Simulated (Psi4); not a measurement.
# UMN15/cc-pVTZ-DK (sfX2C, sweep point 2) run of SO (SMILES O=S)

Aim: the vertical ionisation energy of SO at UMN15/cc-pVTZ-DK (sfX2C, sweep point 2), from 2 runs. 

Program for the calculation: Psi4 1.11.

**1. The structure to begin with**

SO has 2 atoms, charge 0, and is taken as a triplet. As SMILES, `O=S`. Geometry: the measured bond length.

Bond lengths: O1–S2 1.481 Å.

**2. A single-point energy at UMN15/cc-pVTZ-DK (sfX2C, sweep point 2)**

The input, os.dat:

```
memory 1600 MB

molecule {
  0 3
  O      0.000000     0.000000     0.000000
  S      0.000000     0.000000     1.481087
  units angstrom
  symmetry c1
}

set globals {
  reference            uks
  puream               true
  scf_type             pk
  dft_radial_points    99
  dft_spherical_points 590
  maxiter              150
  relativistic         x2c
}

energy('mn15/cc-pVTZ-DK')
print_variables()
```

Launch:

```bash
$ psi4 os.dat os.out -n 1
```

os.out:

```text
[...]
  Running in c1 symmetry.
[...]
  Nuclear repulsion =   45.733088580049660
[...]
  Multiplicity = 3
[...]
  Nalpha       = 13
  Nbeta        = 11
[...]
    Number of basis functions: 64
[...]
    WARNING: The X2C and Dirac Hamiltonians have substatially different eigenvalues!
             This is probably caused by the recontraction of the basis set.
[...]
   @UKS iter   1:  -474.40389049181846   -2.16523e-01   8.82023e-03 DIIS/ADIIS
[...]
   @UKS iter   9:  -474.51808640420023   -2.13327e-08   4.21311e-07 DIIS
[...]
   @S^2 Observed:                2.005707589E+00
[...]
    Orbital Energies [Eh]
    ---------------------
    Alpha Occupied:
       1A    -88.342003     2A    -18.917080     3A     -7.857375
       4A     -6.000041     5A     -5.997604     6A     -5.997604
       7A     -1.129484     8A     -0.716880     9A     -0.504162
      10A     -0.504162    11A     -0.500179    12A     -0.297637
      13A     -0.297637
    Alpha Virtual:
      14A      0.045518    15A      0.288007    16A      0.288007
      17A      0.302831    18A      0.332876    19A      0.332876
      20A      0.351821    21A      0.433666    22A      0.433666
      23A      0.534897    24A      0.670835    25A      0.670835
[...]
  @UKS Final Energy:  -474.51808640420023
   => Energetics <=
    Nuclear Repulsion Energy =             45.7330885800496603
    One-Electron Energy =                -745.2431534681232961
    Two-Electron Energy =                 244.6451468443964359
    DFT Exchange-Correlation Energy =     -19.6531683605230256
    Empirical Dispersion Energy =           0.0000000000000000
    VV10 Nonlocal Energy =                  0.0000000000000000
    Total Energy =                       -474.5180864042002327
[...]
 Multipole Moments:
 ------------------------------------------------------------------------------------
     Multipole            Electronic (a.u.)      Nuclear  (a.u.)        Total (a.u.)
 ------------------------------------------------------------------------------------
 L = 1.  Multiply by 2.5417464519 to convert [e a0] to [Debye]
 Dipole X            :          0.0000000            0.0000000            0.0000000
 Dipole Y            :         -0.0000000            0.0000000           -0.0000000
 Dipole Z            :          0.6387760            0.0082894            0.6470654
 Magnitude           :                                                    0.6470654
[...]
```

Run time: 12 s. Hardware: 1 thread of Intel Xeon Platinum 8488C (Sapphire Rapids), shared host; peak memory 0.93 GiB.

**3. The doublet cation at the same level**

The input, os.in:

```
memory 1600 MB

molecule {
  1 2
  O      0.000000     0.000000     0.000000
  S      0.000000     0.000000     1.481087
  units angstrom
  symmetry c1
}

set basis cc-pVTZ-DK
set reference uks
set puream true
set scf_type pk
set dft_radial_points 99
set dft_spherical_points 590
set maxiter 150
set relativistic x2c

result, w = energy("mn15", return_wfn=True)
print_variables()
```

Launch:

```bash
$ psi4 -i os.in -o os.out -n 1
```

os.out:

```text
[...]
  Running in c1 symmetry.
[...]
  Nuclear repulsion =   45.733088580049660
[...]
  Multiplicity = 2
[...]
  Nalpha       = 12
  Nbeta        = 11
[...]
    Number of basis functions: 64
[...]
    WARNING: The X2C and Dirac Hamiltonians have substatially different eigenvalues!
             This is probably caused by the recontraction of the basis set.
[...]
   @UKS iter   1:  -474.01387486247614    1.73492e-01   7.99146e-03 ADIIS/DIIS
[...]
   @UKS iter  10:  -474.12965389870379   -1.27705e-07   5.86979e-07 DIIS
[...]
   @S^2 Observed:                7.527338328E-01
[...]
    Orbital Energies [Eh]
    ---------------------
    Alpha Occupied:
       1A    -88.750997     2A    -19.304652     3A     -8.257154
       4A     -6.405583     5A     -6.397133     6A     -6.394272
       7A     -1.479183     8A     -1.055711     9A     -0.842242
      10A     -0.838158    11A     -0.812638    12A     -0.633391
    Alpha Virtual:
      13A     -0.478548    14A     -0.265462    15A      0.017290
      16A      0.021520    17A      0.037826    18A      0.038943
      19A      0.050234    20A      0.088075    21A      0.116078
      22A      0.126369    23A      0.269843    24A      0.408089
      25A      0.412553    26A      0.503268    27A      0.882762
[...]
  @UKS Final Energy:  -474.12965389870379
   => Energetics <=
    Nuclear Repulsion Energy =             45.7330885800496603
    One-Electron Energy =                -736.3169173010053328
    Two-Electron Energy =                 235.8809506260236049
    DFT Exchange-Correlation Energy =     -19.4267758037716973
    Empirical Dispersion Energy =           0.0000000000000000
    VV10 Nonlocal Energy =                  0.0000000000000000
    Total Energy =                       -474.1296538987037934
[...]
 Multipole Moments:
 ------------------------------------------------------------------------------------
     Multipole            Electronic (a.u.)      Nuclear  (a.u.)        Total (a.u.)
 ------------------------------------------------------------------------------------
 L = 1.  Multiply by 2.5417464519 to convert [e a0] to [Debye]
 Dipole X            :         -0.0000000            0.0000000           -0.0000000
 Dipole Y            :         -0.0000000            0.0000000           -0.0000000
 Dipole Z            :          0.9327956            0.0082894            0.9410850
 Magnitude           :                                                    0.9410850
[...]
```

Wall time 12 s (1 thread of Intel Xeon Platinum 8488C (Sapphire Rapids), shared host); peak memory 0.92 GiB.

**4. Summary of results**

At UMN15/cc-pVTZ-DK (sfX2C, sweep point 2):

```
                                          quantity          value
                          triplet SO: total energy  -474.51809 Eh
                         triplet SO: dipole moment         1.64 D
    triplet SO: HOMO energy (highest over α and β)       -8.10 eV
     triplet SO: LUMO energy (lowest over α and β)       -2.59 eV
                                  triplet SO: ⟨S²⟩          2.006
                      doublet cation: total energy  -474.12965 Eh
doublet cation: HOMO energy (highest over α and β)      -17.24 eV
 doublet cation: LUMO energy (lowest over α and β)      -13.02 eV
                              doublet cation: ⟨S²⟩          0.753
vertical ionisation energy (to the doublet cation)      10.570 eV
```

In words: Removing an electron at fixed nuclei costs 10.57 eV (244 kcal/mol).
